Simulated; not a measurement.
## Abstraction of H: SiH3(SH) + MgCl → SiH2(SH) + MgHCl

Species: SiH3(SH) (sulfanylsilane), singlet; MgCl, doublet; SiH2(SH), doublet; MgHCl `[MgH][Cl]`, singlet. A radical takes H: the energy is the difference in strength between the Si–H bond broken and the Mg–H bond made.

Shapes, held fixed at every level: PBE0-D4/def2-TZVP. Flexible molecules stand in one conformer, not always the lowest. Programs: an electronic-structure code. The zero-point and thermal change to 298 K, harmonic and unscaled (PBE0-D4/def2-TZVP), is -9.3 kJ/mol.

```tsv
level	kind	ΔH(298 K) (kJ/mol)	less CCSD(T)/def2-TZVPP	core time (sum over the molecules)
HF/def2-TZVPP	Hartree–Fock	+97.3	+10.1	–
B3LYP-D4/def2-TZVPP	global hybrid	+80.2	-7.0	10 s
PBE0-D4/def2-TZVPP	global hybrid	+84.5	-2.7	9.3 s
r2SCAN0-D4/def2-TZVPP	global hybrid	+83.3	-3.9	15 s
wB97M-V/def2-TZVPP	range-separated hybrid	+79.5	-7.7	29 s
CCSD/def2-SVP	coupled cluster or CI	+84.6	-2.6	–
CCSD(T)/def2-TZVPP	coupled cluster or CI	+87.2	0.0	38 s
```

The highest level, CCSD(T)/def2-TZVPP, gives ΔH(298 K) = +87.2 kJ/mol; the levels span +79.5 to +97.3. The column of differences is taken from that level and isn't an error. No measured value is set beside it here. Open shells run unrestricted unless RO is named. Correlated rows may include outer-core shells of Mg, which these sets cover unevenly. Core time is wall time times threads, on shared x86 and Arm servers, and rough.

Run times: 28 timed runs behind this (inputs of 2 to 6 atoms) needed 0.25 to 28 s of wall time each (median 1.6 s), on 2 threads (processor not recorded). Of these: CCSD(T)/def2-SVP single point (4 runs), 0.25 to 0.65 s each; PBE0-D4/def2-TZVP vibrational analysis (4 runs), 3.8 to 28 s each. This isn't a like-for-like benchmark. The program was a development build.
